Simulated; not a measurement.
Reaction (formal exchange of groups at a C–N bond): `CC(N)N` + `C=O` → `CC(N)C=O` + NH₃

Isolated molecules relaxed with PBE0-D4/def2-TZVP; ΔE leaves out vibrations. CCSD(T)/CBS is the MP2 limit (def2-TZVPP, def2-QZVPP) plus CCSD(T) − MP2 in def2-TZVPP, frozen cores. This one scheme is used for every species. Functionals use def2-TZVPP. One conformer a species, not always the lowest.

Task: Is it downhill or uphill in electronic energy at CCSD(T)/CBS, and by how much? (Best estimate.)

Result: The calculation gave: Downhill: ΔE = -51.0 kJ/mol.

Task: What do these levels give: LDA (SPW92), PBE-D4, BLYP-D4, B2PLYP, HF/def2-TZVPP, CCSD(T)/def2-TZVPP? (An estimate is asked.)

Result: the program gave: LDA (SPW92) -54.0, PBE-D4 -51.9, BLYP-D4 -49.0, B2PLYP -49.8, HF/def2-TZVPP -45.9, CCSD(T)/def2-TZVPP -49.2 kJ/mol.

Largest T1 diagnostic among the species: 0.015.

Leaving LDA and LC-ωPBE aside and taking each functional with its dispersion term where it has one, the values, not all of them listed here, spread over 4.5 kJ/mol, from r2SCAN-D4 to BLYP-D4. At CCSD(T), def2-SVP lies +13.0 kJ/mol from the extrapolated value and def2-TZVPP +1.8 kJ/mol. In def2-TZVPP, CCSD(T) changes the Hartree–Fock value by −3.3 kJ/mol (the triples alone add −0.8 kJ/mol) and MP2 changes it by −6.5 kJ/mol.

Wall times of runs on species here (4 to 12 atoms): BLYP-D4/def2-TZVPP single point (4 runs), 0.35 to 3.4 s each; PBE0-D4/def2-TZVP vibrational analysis (4 runs), 4 s to 3.5 min each. They ran on 2 to 4 threads of various AMD EPYC and Intel Xeon processors (where recorded). Some hosts were shared, so the times are rough. The program was a development build.
